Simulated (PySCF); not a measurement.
Numbering as in the mapped SMILES `[CH3:1][n:2]1[cH:3][cH:4][cH:5][cH:6]1` (H(Xn): hydrogen on atom n).

[PySCF: NMR shieldings at HF/pcSseg-2/GIAO; PBE0-D3(BJ)/def2-SVP structure; couplings computed with B3LYP/pcJ-1 (spin–dipole term only in couplings to heteroatoms); one conformer; in vacuum; non-relativistic Hamiltonian; equivalent nuclei averaged]

Predict the 2D correlation tables (HSQC, COSY, HMBC).

Answers



HSQC (one-bond C–H):
```tsv
δH	δC	$^{1}J$(C,H) (Hz)
6.84 (H(C3)/H(C6))	131.4 (C3/C6)	191
6.41 (H(C4)/H(C5))	116.6 (C4/C5)	179
3.51 (H(C1))	35.0 (C1)	143
```

COSY cross peaks (|J| ≥ 2 Hz):
```tsv
δH	δH	abs. J (Hz)	bonds
6.84 (H(C3)/H(C6))	6.41 (H(C4)/H(C5))	3.2	3
```

HMBC (two and three bonds, |J| ≥ 2.5 Hz):
```tsv
δH	δC [abs. J in Hz]
6.84 (H(C3)/H(C6))	131.4 (C3/C6) [5.8], 116.6 (C4/C5) [8.3], 35.0 (C1) [2.8]
6.41 (H(C4)/H(C5))	131.4 (C3/C6) [9.2], 116.6 (C4/C5) [4.4]
3.51 (H(C1))	131.4 (C3/C6) [3.4]
```

References, each an isolated molecule treated in the same way: TMS for $^{1}$H (σref 31.68), $^{13}$C (σref 191.47).

Short H···H contacts in this conformer between protons four or more bonds apart (candidates for NOE cross peaks, intensity ∝ r⁻⁶): H(C1)···H(C6) 2.54 Å.

Unscaled 3J(H,H) at this level run about 10 % above measured values. Shifts are as computed, not scaled to solution data. Of 1211 compounds with measured shifts, 218 miss one by over three times the rms of a fit or turn the order of signals round; such compounds aren't used in these exercises.

Wall times with 13 atoms in the input: HF/pcSseg-2 NMR shielding, 32 s; B3LYP/pcJ-1 indirect spin-spin coupling, 39 s. They ran on one thread (processor not recorded). This isn't a like-for-like benchmark.
